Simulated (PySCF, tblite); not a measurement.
# C2H5NS: tautomers, NMR shifts, part 2 of 3

tblite 0.8.0 and PySCF 2.14.0. Atoms count from 0. Earlier steps stand in the parts before.

## 14. Single point (C₂H₅NS, N/C=C\S): B3LYP-D3(BJ)/def2-TZVP

Geometry: PBE0-D3(BJ)/def2-SVP.

What the job is given:

```
{"job": {"kind": "sp", "xc": "B3LYP", "basis": "def2-TZVP", "d3": "d3bj", "grid": 2}, "charge": 0, "multiplicity": 1}
N     -0.883008    -0.304011     1.024093
C     -0.344347     0.666926     0.235308
C      0.634112     0.501310    -0.680860
S      1.484044    -1.040203    -0.846264
H     -0.360513    -1.175084     1.056570
H     -1.330515    -0.024392     1.885241
H     -0.798713     1.658470     0.342264
H      0.954463     1.340885    -1.299562
H      0.684823    -1.632403    -1.769535
```

The program printed:

```text
coarse grid: 7960 points
cycle   1  E = -532.2139944892  dE =  4.118e-01  |g| = 3.728e-01  |ddm| = 2.257e+00
cycle   2  E = -532.1985759186  dE =  1.542e-02  |g| = 4.561e-01  |ddm| = 7.897e-01
cycle   3  E = -532.2493261043  dE = -5.075e-02  |g| = 6.859e-02  |ddm| = 4.328e-01
cycle   4  E = -532.2501623093  dE = -8.362e-04  |g| = 3.874e-02  |ddm| = 7.954e-02
cycle   5  E = -532.2504747320  dE = -3.124e-04  |g| = 1.312e-02  |ddm| = 3.260e-02
cycle   6  E = -532.2505174007  dE = -4.267e-05  |g| = 2.363e-03  |ddm| = 1.216e-02
cycle   7  E = -532.2505183500  dE = -9.493e-07  |g| = 5.810e-04  |ddm| = 2.494e-03
final grid: 72016 points
cycle   8  E = -532.2432255740  dE = -2.528e-05  |g| = 4.900e-03  |ddm| = 3.315e-02
cycle   9  E = -532.2432210775  dE =  4.496e-06  |g| = 6.509e-03  |ddm| = 7.784e-03
cycle  10  E = -532.2432305297  dE = -9.452e-06  |g| = 7.314e-04  |ddm| = 4.741e-03
cycle  11  E = -532.2432306361  dE = -1.064e-07  |g| = 3.950e-04  |ddm| = 9.002e-04
cycle  12  E = -532.2432306748  dE = -3.865e-08  |g| = 7.608e-05  |ddm| = 3.402e-04
cycle  13  E = -532.2432306763  dE = -1.490e-09  |g| = 1.521e-05  |ddm| = 8.328e-05
converged SCF energy = -532.2432306763
```

Run time: 12 s. Hardware: 1 thread of Intel Xeon at 2.50GHz, shared host; peak memory 0.61 GiB.

## 15. Single point (C₂H₅NS, N/C=C\S): B3LYP-D3(BJ)/def2-TZVP in chloroform

Geometry: PBE0-D3(BJ)/def2-SVP.

Settings changed since step 14:

```diff
@@ -1,2 +1,2 @@
-{"job": {"kind": "sp", "xc": "B3LYP", "basis": "def2-TZVP", "d3": "d3bj", "grid": 2}, "charge": 0, "multiplicity": 1}
+{"job": {"kind": "sp", "xc": "B3LYP", "basis": "def2-TZVP", "d3": "d3bj", "grid": 2, "solvent": "chloroform"}, "charge": 0, "multiplicity": 1}
 N     -0.883008    -0.304011     1.024093
```

The program printed:

```text
final grid: 72016 points
cycle   1  E = -532.2493346989  dE = -4.865e-04  |g| = 1.969e-02  |ddm| = 1.518e-01
cycle   2  E = -532.2492090642  dE =  1.256e-04  |g| = 3.039e-02  |ddm| = 4.916e-02
cycle   3  E = -532.2494480733  dE = -2.390e-04  |g| = 5.517e-03  |ddm| = 2.472e-02
cycle   4  E = -532.2494549147  dE = -6.841e-06  |g| = 9.517e-04  |ddm| = 4.486e-03
cycle   5  E = -532.2494550857  dE = -1.710e-07  |g| = 2.951e-04  |ddm| = 1.034e-03
cycle   6  E = -532.2494551008  dE = -1.519e-08  |g| = 1.493e-04  |ddm| = 3.176e-04
cycle   7  E = -532.2494551053  dE = -4.488e-09  |g| = 2.468e-05  |ddm| = 1.095e-04
converged SCF energy = -532.2494551053
```

Run time: 13 s. Hardware: 1 thread of Intel Xeon at 2.50GHz, shared host; peak memory 0.62 GiB.

## 16. Single point (C₂H₅NS, N/C=C\S): B3LYP-D3(BJ)/def2-TZVP in ethanol

Geometry: PBE0-D3(BJ)/def2-SVP.

Settings changed since step 15:

```diff
@@ -1,2 +1,2 @@
-{"job": {"kind": "sp", "xc": "B3LYP", "basis": "def2-TZVP", "d3": "d3bj", "grid": 2, "solvent": "chloroform"}, "charge": 0, "multiplicity": 1}
+{"job": {"kind": "sp", "xc": "B3LYP", "basis": "def2-TZVP", "d3": "d3bj", "grid": 2, "solvent": "ethanol"}, "charge": 0, "multiplicity": 1}
 N     -0.883008    -0.304011     1.024093
```

The program printed:

```text
final grid: 72016 points
cycle   1  E = -532.2515317379  dE = -9.002e-04  |g| = 2.421e-02  |ddm| = 1.978e-01
cycle   2  E = -532.2513756105  dE =  1.561e-04  |g| = 3.568e-02  |ddm| = 6.010e-02
cycle   3  E = -532.2517012859  dE = -3.257e-04  |g| = 6.801e-03  |ddm| = 2.866e-02
cycle   4  E = -532.2517115941  dE = -1.031e-05  |g| = 1.205e-03  |ddm| = 5.368e-03
cycle   5  E = -532.2517118731  dE = -2.790e-07  |g| = 4.463e-04  |ddm| = 1.621e-03
cycle   6  E = -532.2517119105  dE = -3.743e-08  |g| = 2.092e-04  |ddm| = 5.240e-04
cycle   7  E = -532.2517119193  dE = -8.812e-09  |g| = 3.355e-05  |ddm| = 1.624e-04
converged SCF energy = -532.2517119193
```

Run time: 14 s. Hardware: 1 thread of Intel Xeon at 2.50GHz, shared host; peak memory 0.61 GiB.

## 17. Single point (C2H5NS, N/C=C\S): B3LYP-D3(BJ)/def2-TZVP in water

Geometry: PBE0-D3(BJ)/def2-SVP.

Settings changed since step 16:

```diff
@@ -1,2 +1,2 @@
-{"job": {"kind": "sp", "xc": "B3LYP", "basis": "def2-TZVP", "d3": "d3bj", "grid": 2, "solvent": "ethanol"}, "charge": 0, "multiplicity": 1}
+{"job": {"kind": "sp", "xc": "B3LYP", "basis": "def2-TZVP", "d3": "d3bj", "grid": 2, "solvent": "water"}, "charge": 0, "multiplicity": 1}
 N     -0.883008    -0.304011     1.024093
```

The program printed:

```text
final grid: 72016 points
cycle   1  E = -532.2519321900  dE = -9.876e-04  |g| = 2.495e-02  |ddm| = 2.058e-01
cycle   2  E = -532.2517728944  dE =  1.593e-04  |g| = 3.646e-02  |ddm| = 6.218e-02
cycle   3  E = -532.2521123168  dE = -3.394e-04  |g| = 7.018e-03  |ddm| = 2.926e-02
cycle   4  E = -532.2521232759  dE = -1.096e-05  |g| = 1.255e-03  |ddm| = 5.515e-03
cycle   5  E = -532.2521235823  dE = -3.064e-07  |g| = 4.780e-04  |ddm| = 1.768e-03
cycle   6  E = -532.2521236258  dE = -4.351e-08  |g| = 2.205e-04  |ddm| = 5.716e-04
cycle   7  E = -532.2521236356  dE = -9.790e-09  |g| = 3.529e-05  |ddm| = 1.730e-04
converged SCF energy = -532.2521236356
```

Run time: 11 s. Hardware: 1 thread of Intel Xeon at 2.50GHz, shared host; peak memory 0.61 GiB.

## 18. Relaxing the molecule with GFN2-xTB

This step treats C₂H₅NS, `NCC=S`.

What the job is given:

```
{"job": {"kind": "relax", "xc": "GFN2-xTB", "basis": "xTB"}, "charge": 0, "multiplicity": 1}
N     -1.284100    -0.235100     0.344800
C     -0.195600     0.652400    -0.034300
C      1.138000    -0.106100    -0.224500
S      1.245200    -1.720100    -0.598300
H     -1.410300    -0.942300    -0.367800
H     -1.065800    -0.761000     1.178600
H     -0.024300     1.380400     0.777400
H     -0.406800     1.211700    -0.918300
H      2.030900     0.532000    -0.208200
```

The program printed:

```text
step      E/eV     max force
  0    -352.11777    2.440
  1    -352.22056    0.618
  2    -352.24335    0.502
  3    -352.25353    0.299
  4    -352.25764    0.187
  5    -352.25979    0.143
  6    -352.26124    0.125
  7    -352.26255    0.117
  8    -352.26339    0.090
  9    -352.26413    0.084
 10    -352.26488    0.115
 11    -352.26572    0.118
 12    -352.26669    0.104
 13    -352.26798    0.103
 14    -352.26973    0.130
 15    -352.27160    0.129
 16    -352.27293    0.094
 17    -352.27375    0.084
 18    -352.27446    0.094
 19    -352.27546    0.104
 20    -352.27668    0.101
 21    -352.27780    0.091
 22    -352.27857    0.070
 23    -352.27915    0.064
 24    -352.27981    0.082
 25    -352.28056    0.085
 26    -352.28130    0.103
 27    -352.28205    0.132
 28    -352.28281    0.114
 29    -352.28340    0.058
 30    -352.28371    0.042
 31    -352.28388    0.041
 32    -352.28398    0.035
 33    -352.28412    0.026
 34    -352.28423    0.029
 35    -352.28435    0.032
 36    -352.28444    0.025
 37    -352.28450    0.021
 38    -352.28453    0.018
 39    -352.28456    0.018
 40    -352.28459    0.016
 41    -352.28462    0.017
 42    -352.28466    0.018
 43    -352.28471    0.021
 44    -352.28477    0.024
 45    -352.28483    0.024
 46    -352.28489    0.021
 47    -352.28494    0.022
 48    -352.28500    0.027
 49    -352.28509    0.031
 50    -352.28517    0.024
 51    -352.28522    0.014
 52    -352.28524    0.014
 53    -352.28525    0.012
 54    -352.28527    0.009
```

Along the way: (not every step is listed)

```tsv
step	energy from step 0 (eV)	largest force (eV/Å)
0	0.0000	2.4397
1	-0.1028	0.6185
2	-0.1256	0.5020
3	-0.1358	0.2994
4	-0.1399	0.1872
5	-0.1420	0.1428
6	-0.1435	0.1247
7	-0.1448	0.1175
8	-0.1456	0.0902
12	-0.1489	0.1037
16	-0.1552	0.0938
20	-0.1589	0.1005
24	-0.1620	0.0815
28	-0.1650	0.1136
32	-0.1662	0.0354
36	-0.1667	0.0255
40	-0.1668	0.0164
44	-0.1670	0.0242
48	-0.1672	0.0271
49	-0.1673	0.0305
50	-0.1674	0.0235
51	-0.1674	0.0139
52	-0.1675	0.0142
53	-0.1675	0.0124
54	-0.1675	0.0090
```

Close pairs (by a distance rule), those that changed most:

```tsv
bond	before (Å)	after (Å)	change (Å)
C1–C2	1.546	1.496	-0.050
C2–S3	1.660	1.615	-0.045
C1–H7	1.067	1.099	+0.031
N0–C1	1.455	1.441	-0.013
C2–H8	1.098	1.087	-0.011
N0–H5	1.010	1.015	+0.006
C1–H6	1.104	1.098	-0.005
N0–H4	1.012	1.016	+0.004
```

The end geometry stands in the next job.

## 19. Harmonic vibrations with GFN2-xTB

What the job is given:

```
{"job": {"kind": "ir", "xc": "GFN2-xTB", "basis": "xTB"}, "charge": 0, "multiplicity": 1}
N     -1.291853    -0.229816     0.309760
C     -0.155088     0.608527     0.022701
C      1.134500    -0.088599    -0.276847
S      1.315639    -1.693123    -0.291254
H     -1.475396    -0.848928    -0.474016
H     -1.095599    -0.819676     1.112745
H      0.010725     1.278987     0.876912
H     -0.399506     1.251358    -0.833941
H      1.983701     0.553257    -0.496418
```

The program printed:

```text
mode    cm-1     km/mol
  1     137.2     11.84
  2     205.2      6.53
  3     244.8     36.07
  4     572.6      5.11
  5     654.8     13.23
  6     865.2      4.23
  7     873.1     21.26
  8     976.1    252.82
  9    1071.3      0.01
 10    1095.4      0.47
 11    1161.7     22.91
 12    1249.0     10.29
 13    1289.9      0.30
 14    1309.4     63.16
 15    1421.7     16.32
 16    1568.0     25.38
 17    2890.0     10.92
 18    2913.2     12.47
 19    2965.3     29.49
 20    3383.7      2.36
 21    3406.9      1.20
ZPE 180.962  H(298)-E 196.920  G(298)-E 106.923 kJ/mol  S 301.85 J/(mol K)
```

The strongest bands and the atoms that carry them (share of the mass-weighted mode):

```tsv
cm⁻¹	km/mol	atoms
245	36.1	H4 34 %, H5 34 %
873	21.3	C2 42 %, C1 23 %, S3 12 %
976	252.8	N0 30 %, H4 29 %, H5 29 %
1162	22.9	C1 31 %, H8 19 %, C2 15 %, N0 15 %
1309	63.2	C2 30 %, H8 23 %, H7 17 %, H6 17 %
1422	16.3	H6 46 %, H7 46 %
1568	25.4	H5 45 %, H4 45 %
2965	29.5	H8 93 %
```

## 20. Relaxing the molecule at PBE0-D3(BJ)/def2-SVP

This step treats C2H5NS, `NCC=S`.

Settings changed since step 19:

```diff
@@ -1,2 +1,2 @@
-{"job": {"kind": "ir", "xc": "GFN2-xTB", "basis": "xTB"}, "charge": 0, "multiplicity": 1}
+{"job": {"xc": "PBE0", "basis": "def2-SVP", "d3": "d3bj", "grid": 1, "kind": "geom"}, "charge": 0, "multiplicity": 1}
 N     -1.291853    -0.229816     0.309760
```

The program printed:

```text
step   0  E = -531.61656859  max force = 0.014514
step   1  E = -531.61761935  max force = 0.002853
step   2  E = -531.61768837  max force = 0.000351
step   3  E = -531.61769064  max force = 0.000073
optimisation converged
```

Run time: 21 s. Hardware: 1 thread of Intel Xeon at 2.50GHz, shared host.

The steps of the relaxation:

```tsv
step	energy from step 0 (eV)	largest force component (eV/Å)
0	0.0000	0.7463
1	-0.0286	0.1467
2	-0.0305	0.0180
3	-0.0305	0.0038
```

Close pairs (by a distance rule), those that changed most:

```tsv
bond	before (Å)	after (Å)	change (Å)
C2–H8	1.087	1.104	+0.018
C1–H6	1.098	1.108	+0.010
C1–H7	1.099	1.108	+0.010
N0–C1	1.441	1.433	-0.008
C1–C2	1.496	1.501	+0.005
N0–H5	1.015	1.020	+0.004
N0–H4	1.016	1.020	+0.004
C2–S3	1.615	1.616	+0.002
```

The next job starts from the end point, and lists it.

```tsv
at the end point	value
point group (found at 0.08 Å tolerance)	Cs
rotational constants (GHz, main isotopes)	14.027, 3.801, 3.094
dipole moment (D)	1.33
```

## 21. Harmonic vibrations (C2H5NS, NCC=S): PBE0-D3(BJ)/def2-SVP

What the job is given:

```
{"job": {"xc": "PBE0", "basis": "def2-SVP", "d3": "d3bj", "grid": 2, "kind": "hessian"}, "charge": 0, "multiplicity": 1}
N     -1.323745    -0.205114     0.298498
C     -0.162954     0.589641     0.023698
C      1.133223    -0.112147    -0.259925
S      1.346498    -1.714236    -0.280843
H     -1.487807    -0.840729    -0.481821
H     -1.130684    -0.819208     1.089352
H      0.028704     1.288705     0.862118
H     -0.356450     1.263828    -0.834417
H      1.982838     0.562781    -0.466102
```

The program printed:

```text
coarse grid: 7960 points
cycle   1  E = -531.5322632034  dE =  3.459e-01  |g| = 3.605e-01  |ddm| = 3.049e+00
cycle   2  E = -531.4819667416  dE =  5.030e-02  |g| = 5.723e-01  |ddm| = 1.133e+00
cycle   3  E = -531.5644367923  dE = -8.247e-02  |g| = 1.112e-01  |ddm| = 7.759e-01
cycle   4  E = -531.5675659592  dE = -3.129e-03  |g| = 3.682e-02  |ddm| = 1.527e-01
cycle   5  E = -531.5679232620  dE = -3.573e-04  |g| = 6.858e-03  |ddm| = 5.420e-02
cycle   6  E = -531.5679354039  dE = -1.214e-05  |g| = 1.574e-03  |ddm| = 1.157e-02
cycle   7  E = -531.5679360748  dE = -6.708e-07  |g| = 2.353e-04  |ddm| = 2.667e-03
final grid: 72016 points
cycle   8  E = -531.6176352057  dE = -6.687e-06  |g| = 8.674e-03  |ddm| = 2.142e-02
cycle   9  E = -531.6175824072  dE =  5.280e-05  |g| = 1.591e-02  |ddm| = 2.748e-02
cycle  10  E = -531.6176548288  dE = -7.242e-05  |g| = 1.927e-03  |ddm| = 2.031e-02
cycle  11  E = -531.6176558015  dE = -9.727e-07  |g| = 1.637e-04  |ddm| = 2.199e-03
cycle  12  E = -531.6176558076  dE = -6.120e-09  |g| = 4.888e-05  |ddm| = 2.530e-04
cycle  13  E = -531.6176558081  dE = -5.143e-10  |g| = 2.011e-05  |ddm| = 6.620e-05
cycle  14  E = -531.6176558082  dE = -1.060e-10  |g| = 2.799e-06  |ddm| = 2.811e-05
cycle  15  E = -531.6176558082  dE = -2.387e-12  |g| = 4.325e-07  |ddm| = 2.962e-06
converged SCF energy = -531.6176558082

mode    cm-1
  1     142.2
  2     238.2
  3     260.1
  4     616.5
  5     690.4
  6     847.3
  7     919.6
  8     944.2
  9    1112.5
 10    1151.1
 11    1204.6
 12    1331.4
 13    1371.9
 14    1389.1
 15    1413.4
 16    1655.4
 17    3017.3
 18    3055.9
 19    3094.2
 20    3532.4
 21    3603.8
ZPE 188.957  H(298)-E 204.540  G(298)-E 115.255 kJ/mol  S 299.46 J/(mol K)
```

Wall time 3 min (1 thread of Intel Xeon at 2.50GHz, shared host); peak memory 1.4 GiB.

Zero-point energy 188.96 kJ/mol (xTB gave 180.96).

## 22. Single point (C₂H₅NS, NCC=S): B3LYP-D3(BJ)/def2-TZVP

Geometry: PBE0-D3(BJ)/def2-SVP.

Settings changed since step 21:

```diff
@@ -1,2 +1,2 @@
-{"job": {"xc": "PBE0", "basis": "def2-SVP", "d3": "d3bj", "grid": 2, "kind": "hessian"}, "charge": 0, "multiplicity": 1}
+{"job": {"kind": "sp", "xc": "B3LYP", "basis": "def2-TZVP", "d3": "d3bj", "grid": 2}, "charge": 0, "multiplicity": 1}
 N     -1.323745    -0.205114     0.298498
```

The program printed:

```text
coarse grid: 7960 points
cycle   1  E = -532.1984081963  dE =  3.482e-01  |g| = 3.998e-01  |ddm| = 2.239e+00
cycle   2  E = -532.1479028841  dE =  5.051e-02  |g| = 6.212e-01  |ddm| = 1.063e+00
cycle   3  E = -532.2351736105  dE = -8.727e-02  |g| = 1.281e-01  |ddm| = 6.760e-01
cycle   4  E = -532.2385359958  dE = -3.362e-03  |g| = 6.129e-02  |ddm| = 1.418e-01
cycle   5  E = -532.2395379283  dE = -1.002e-03  |g| = 1.263e-02  |ddm| = 7.069e-02
cycle   6  E = -532.2395770439  dE = -3.912e-05  |g| = 2.674e-03  |ddm| = 1.566e-02
cycle   7  E = -532.2395783711  dE = -1.327e-06  |g| = 4.662e-04  |ddm| = 3.516e-03
final grid: 72016 points
cycle   8  E = -532.2314785052  dE = -3.091e-05  |g| = 5.180e-03  |ddm| = 3.117e-02
cycle   9  E = -532.2314668531  dE =  1.165e-05  |g| = 8.334e-03  |ddm| = 9.435e-03
cycle  10  E = -532.2314835695  dE = -1.672e-05  |g| = 1.701e-03  |ddm| = 7.862e-03
cycle  11  E = -532.2314843859  dE = -8.164e-07  |g| = 3.868e-04  |ddm| = 1.904e-03
cycle  12  E = -532.2314844146  dE = -2.868e-08  |g| = 9.714e-05  |ddm| = 3.034e-04
cycle  13  E = -532.2314844167  dE = -2.084e-09  |g| = 3.167e-05  |ddm| = 1.324e-04
converged SCF energy = -532.2314844167
```

It took 15 s on 1 thread of Intel Xeon at 2.50GHz, shared host; peak memory 0.61 GiB.

## 23. Single point (C₂H₅NS, NCC=S): B3LYP-D3(BJ)/def2-TZVP in chloroform

Geometry: PBE0-D3(BJ)/def2-SVP.

Settings changed since step 22:

```diff
@@ -1,2 +1,2 @@
-{"job": {"kind": "sp", "xc": "B3LYP", "basis": "def2-TZVP", "d3": "d3bj", "grid": 2}, "charge": 0, "multiplicity": 1}
+{"job": {"kind": "sp", "xc": "B3LYP", "basis": "def2-TZVP", "d3": "d3bj", "grid": 2, "solvent": "chloroform"}, "charge": 0, "multiplicity": 1}
 N     -1.323745    -0.205114     0.298498
```

The program printed:

```text
final grid: 72016 points
cycle   1  E = -532.2378252949  dE = -2.918e-04  |g| = 3.866e-02  |ddm| = 2.107e-01
cycle   2  E = -532.2365021151  dE =  1.323e-03  |g| = 8.112e-02  |ddm| = 9.190e-02
cycle   3  E = -532.2382570109  dE = -1.755e-03  |g| = 3.669e-03  |ddm| = 5.879e-02
cycle   4  E = -532.2382598866  dE = -2.876e-06  |g| = 1.512e-03  |ddm| = 4.625e-03
cycle   5  E = -532.2382603557  dE = -4.691e-07  |g| = 4.223e-04  |ddm| = 1.503e-03
cycle   6  E = -532.2382603941  dE = -3.841e-08  |g| = 1.427e-04  |ddm| = 5.471e-04
cycle   7  E = -532.2382603985  dE = -4.392e-09  |g| = 2.766e-05  |ddm| = 1.619e-04
converged SCF energy = -532.2382603985
```

It took 12 s on 1 thread of Intel Xeon at 2.50GHz, shared host; peak memory 0.6 GiB.

## 24. Single point (C2H5NS, NCC=S): B3LYP-D3(BJ)/def2-TZVP in ethanol

Geometry: PBE0-D3(BJ)/def2-SVP.

Settings changed since step 23:

```diff
@@ -1,2 +1,2 @@
-{"job": {"kind": "sp", "xc": "B3LYP", "basis": "def2-TZVP", "d3": "d3bj", "grid": 2, "solvent": "chloroform"}, "charge": 0, "multiplicity": 1}
+{"job": {"kind": "sp", "xc": "B3LYP", "basis": "def2-TZVP", "d3": "d3bj", "grid": 2, "solvent": "ethanol"}, "charge": 0, "multiplicity": 1}
 N     -1.323745    -0.205114     0.298498
```

The program printed:

```text
final grid: 72016 points
cycle   1  E = -532.2401157285  dE = -6.613e-04  |g| = 4.790e-02  |ddm| = 2.707e-01
cycle   2  E = -532.2383213902  dE =  1.794e-03  |g| = 9.644e-02  |ddm| = 1.079e-01
cycle   3  E = -532.2407642650  dE = -2.443e-03  |g| = 4.318e-03  |ddm| = 6.723e-02
cycle   4  E = -532.2407680814  dE = -3.816e-06  |g| = 1.933e-03  |ddm| = 5.808e-03
cycle   5  E = -532.2407688196  dE = -7.382e-07  |g| = 6.464e-04  |ddm| = 2.243e-03
cycle   6  E = -532.2407689136  dE = -9.400e-08  |g| = 1.984e-04  |ddm| = 9.034e-04
cycle   7  E = -532.2407689221  dE = -8.530e-09  |g| = 3.789e-05  |ddm| = 2.282e-04
converged SCF energy = -532.2407689221
```

It took 11 s on 1 thread of Intel Xeon at 2.50GHz, shared host; peak memory 0.61 GiB.

## 25. Single point (C2H5NS, NCC=S): B3LYP-D3(BJ)/def2-TZVP in water

Geometry: PBE0-D3(BJ)/def2-SVP.

Settings changed since step 24:

```diff
@@ -1,2 +1,2 @@
-{"job": {"kind": "sp", "xc": "B3LYP", "basis": "def2-TZVP", "d3": "d3bj", "grid": 2, "solvent": "ethanol"}, "charge": 0, "multiplicity": 1}
+{"job": {"kind": "sp", "xc": "B3LYP", "basis": "def2-TZVP", "d3": "d3bj", "grid": 2, "solvent": "water"}, "charge": 0, "multiplicity": 1}
 N     -1.323745    -0.205114     0.298498
```

The program printed:

```text
final grid: 72016 points
cycle   1  E = -532.2405378319  dE = -7.459e-04  |g| = 4.942e-02  |ddm| = 2.809e-01
cycle   2  E = -532.2386707667  dE =  1.867e-03  |g| = 9.875e-02  |ddm| = 1.109e-01
cycle   3  E = -532.2412258473  dE = -2.555e-03  |g| = 4.424e-03  |ddm| = 6.849e-02
cycle   4  E = -532.2412298382  dE = -3.991e-06  |g| = 2.012e-03  |ddm| = 6.067e-03
cycle   5  E = -532.2412306342  dE = -7.961e-07  |g| = 6.941e-04  |ddm| = 2.424e-03
cycle   6  E = -532.2412307434  dE = -1.091e-07  |g| = 2.087e-04  |ddm| = 9.886e-04
cycle   7  E = -532.2412307528  dE = -9.454e-09  |g| = 3.988e-05  |ddm| = 2.416e-04
converged SCF energy = -532.2412307528
```

Wall time 11 s (1 thread of Intel Xeon at 2.50GHz, shared host); peak memory 0.61 GiB.

## 26. Tautomers: B3LYP-D3(BJ)/def2-TZVP

This step combines the energies above: geometries from PBE0-D3(BJ)/def2-SVP, zero-point and thermal terms from PBE0-D3(BJ)/def2-SVP.

What the job is given:

```
{"job": {"kind": "ta", "tautomers": ["NCC=S", "NC=CS"], "geom": {"xc": "PBE0", "basis": "def2-SVP", "d3": "d3bj", "grid": 1}, "hess": 1, "level": {"xc": "B3LYP", "basis": "def2-TZVP", "d3": "d3bj", "solvents": ["chloroform", "ethanol", "water"]}}, "charge": 0, "multiplicity": 1}
N      1.599386     0.126976     0.586788
C      0.623577    -0.463974     0.034818
C     -0.785108    -0.083806     0.356333
S     -1.622956     0.600463    -1.110838
H      2.486424    -0.243525     0.233497
H      0.729407    -1.254874    -0.733748
H     -1.377483    -0.971742     0.627666
H     -0.801666     0.626467     1.194696
H     -0.821289     1.679508    -1.236419
```

Output (the driver's rows laid out field by field):

```text
tautomers, B3LYP-D3(BJ)/def2-TZVP // PBE0-D3(BJ)/def2-SVP

row 1
  formula                 C2H5NS
  charge                  0
  multiplicity            1
  smiles                  N=CCS
  kept                    yes
  pieces                  1
  point_group             C1
  electronic              0.0
  enthalpy                0.0
  free_energy             0.0
  solution                chloroform 0.0, ethanol 0.0, water 0.0
  share_gas               0.01928
  share_solution          chloroform 0.04576, ethanol 0.06329, water 0.06722

row 2
  formula                 C2H5NS
  charge                  0
  multiplicity            1
  smiles                  N/C=C\S
  kept                    yes
  pieces                  1
  point_group             C1
  electronic              -10.61
  enthalpy                -10.0
  free_energy             -9.74
  solution                chloroform -7.53, ethanol -6.68, water -6.52
  share_gas               0.9807
  share_solution          chloroform 0.9542, ethanol 0.9367, water 0.9328

row 3
  formula                 C2H5NS
  charge                  0
  multiplicity            1
  smiles                  NCC=S
  kept                    yes
  pieces                  1
  point_group             Cs
  electronic              20.23
  enthalpy                26.81
  free_energy             27.37
  solution                chloroform 28.13, ethanol 28.32, water 28.35
  share_gas               3.091e-07
  share_solution          chloroform 5.399e-07, ethanol 6.916e-07, water 7.258e-07
```

It took 14 min on 1 thread of Intel Xeon at 2.50GHz, shared host; peak memory 0.61 GiB.

Energies above the first form (kJ/mol, gas phase, 298 K for the thermal columns):

```tsv
no.	tautomer	electronic	enthalpy	free energy
form 0	N=CCS	0.0	0.0	0.0
form 1	N/C=C\S	-10.6	-10.0	-9.7
form 2	NCC=S	20.2	26.8	27.4
```

Free energies in a continuum (kJ/mol, same sign): chloroform: form 0 0.0, form 1 -7.5, form 2 28.1; ethanol: form 0 0.0, form 1 -6.7, form 2 28.3; water: form 0 0.0, form 1 -6.5, form 2 28.4.

Shares at 298 K in the gas phase: 0: 2 %, 1: 98 %, 2: 0 %.

(Continued in part 3 of 3.)
